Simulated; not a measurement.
`C#CSCN` → 3 C• + 5 H• + N• + S•  (atomization)

Program: an electronic-structure code. Geometries: PBE0-D4/def2-TZVP. ΔE: electronic, gas phase. CBS: MP2 limit from def2 TZ/QZ plus the TZ coupled-cluster correction, frozen cores. This one scheme is used for every species, atoms too. DFT in def2-TZVPP. HSE06 is defined as in plane-wave codes. Open shells (•) are unrestricted, without spin–orbit coupling. Spin–orbit coupling would lower the free atoms: a little for C, S. One conformer a species, not always the lowest.

(1) What is ΔE at CCSD(T)/CBS? (Estimate.)

(2) What do these levels give: B97M-V, r2SCAN0-D4, CAM-B3LYP-D4, ωB97M-V, revPBE, r2SCAN0, HSE06, BHLYP, LC-ωPBE, CCSD/def2-SVP, MP2/def2-TZVPP, SCS-MP2/def2-TZVPP? (Best estimate.)

Largest T1 diagnostic among the species: 0.013.

## Answers

(1) The program gave: +3877.2 kJ/mol.

(2) The program gave: B97M-V 3895.7, r2SCAN0-D4 3813.1, CAM-B3LYP-D4 3894.7, ωB97M-V 3904.2, revPBE 3857.6, r2SCAN0 3807.1, HSE06 3912.4, BHLYP 3711.9, LC-ωPBE 3865.0, CCSD/def2-SVP 3584.2, MP2/def2-TZVPP 3853.8, SCS-MP2/def2-TZVPP 3825.6 kJ/mol.

From BLYP to BHLYP (50 % exact exchange), in def2-TZVPP and without D4, ΔE moves by −160.7 kJ/mol: exact exchange takes away binding that semilocal exchange gives to molecules. In def2-TZVPP, CCSD(T) changes the Hartree–Fock value by +1098.2 kJ/mol (the triples alone add +81.9 kJ/mol) and MP2 changes it by +1193.6 kJ/mol; breaking electron pairs costs correlation energy, which Hartree–Fock lacks.

For atomizations the MP2-based limit and the directly extrapolated one differ by several kJ/mol either way, and by 10 to 25 for some Ge, Se and Sn compounds, so smaller differences from it don't rank the levels.

Wall-clock times of runs on species here (10 atoms): LC-wPBE/def2-TZVPP single point, 2.7 s; CAM-B3LYP-D4/def2-TZVPP single point, 3.2 s; r2SCAN0-D4/def2-TZVPP single point, 4.8 s; B97M-V/def2-TZVPP single point, 6 s; PBE0-D4/def2-TZVP relaxation, 34 s; PBE0-D4/def2-TZVP vibrational analysis, 2.4 min. They ran on 4 threads (processor not recorded). The program was a development build.
